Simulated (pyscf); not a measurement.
silylene (SiH₂) [singlet] + •H₂Si–Cl → •H₂Si–Cl + silylene (SiH₂) [singlet] (atom transfer; doublet surface; Cl–Si broken, Cl–Si formed). Single points on ωB97X-D3(BJ)/def2-SVP structures (PySCF, gas phase). Energies in kJ/mol from the separated reactants.

| level | barrier | reaction energy |
|---|---|---|
| ωB97X-D3(BJ)/def2-TZVP | -43.9 | 0.0 |
| B3LYP-D3(BJ)/def2-TZVP | -59.0 | 0.0 |
| PBE0-D3(BJ)/def2-TZVP | … | 0.0 |
| M06-2X/def2-TZVP | … | 0.0 |
| ωB97M-D3(BJ)/def2-TZVP | -33.4 | 0.0 |
| HF/def2-TZVP | 65.9 | 0.0 |

**Question.** Fill in the missing entries.

**Answer.** 
- PBE0-D3(BJ)/def2-TZVP, barrier: -65.0
- M06-2X/def2-TZVP, barrier: -35.2

On the reactant side the descent ends in an adduct with a Cl–Si contact, 59.7 kJ/mol under the separated species and 15.8 kJ/mol under the saddle at ωB97X-D3(BJ)/def2-TZVP. On the product side the descent ends in an adduct with a Cl–Si contact, 59.7 kJ/mol under the separated species and 15.8 kJ/mol under the saddle at ωB97X-D3(BJ)/def2-TZVP. At ωB97X-D3(BJ)/def2-TZVP, B3LYP-D3(BJ), M06-2X, ωB97M-D3(BJ) the saddle lies under the separated reactants, which points to a path from their complex (located at ωB97X-D3(BJ) alone). At PBE0-D3(BJ) this geometry lies under the separated reactants too; the adduct was not computed at that level, so the height of the saddle above it is not known there. At ωB97X-D3(BJ)/def2-TZVP, B3LYP-D3(BJ), M06-2X, ωB97M-D3(BJ) the saddle lies under the separated products, which points to a path from their complex (located at ωB97X-D3(BJ) alone). The same holds at PBE0-D3(BJ), as both sides are the same species. What is counted as formed (Cl–Si) is already present as a longer contact in the reactant adduct; forming that adduct is a step of its own. What is counted as broken (Cl–Si) persists as a longer contact in the product adduct; parting that adduct is a step of its own. One saddle was located; it need not be the lowest between these sides. The angle at the transferred Cl is 96°: a side-on saddle.
